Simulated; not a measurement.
Input:

Input:
```yaml
crystal:
  periodic: [false, false, false]
  atoms:
    - {symbol: C, position_ang: [0.63874074, 1.89342072, 0.00195313]}
    - {symbol: C, position_ang: [0.70759502, 0.41078658, -0.00085840]}
    - {symbol: C, position_ang: [-0.67868192, -0.27216770, 0.00012135]}
    - {symbol: C, position_ang: [-0.57821489, -1.79458016, -0.00101925]}
    - {symbol: H, position_ang: [-1.56665414, -2.25771799, 0.00015324]}
    - {symbol: H, position_ang: [0.51105224, 2.44129269, 0.92609949]}
    - {symbol: H, position_ang: [0.56597606, 2.44963775, -0.92296600]}
    - {symbol: H, position_ang: [-0.04027726, -2.15383375, 0.87959394]}
    - {symbol: H, position_ang: [-0.04295922, -2.15268690, -0.88372300]}
    - {symbol: H, position_ang: [1.25830305, 0.06017311, -0.88002076]}
    - {symbol: H, position_ang: [1.25857447, 0.05724931, 0.87754096]}
    - {symbol: H, position_ang: [-1.24137110, 0.06620165, -0.87423145]}
    - {symbol: H, position_ang: [-1.23927780, 0.06492752, 0.87637274]}
basis:
  gaussian:
    orbitals: def2-TZVPD
hamiltonian:
  xc: {name: SVWN5}
magnetization: {spin_polarized: true, initial_magnetization: 1}
output: {forces: true}
```

Problem. What final total energy does it print?

Solution. -156.31534 Eh (SVWN5/def2-TZVPD). The basis has 229 functions.

It need not be the lowest isomer of its formula.
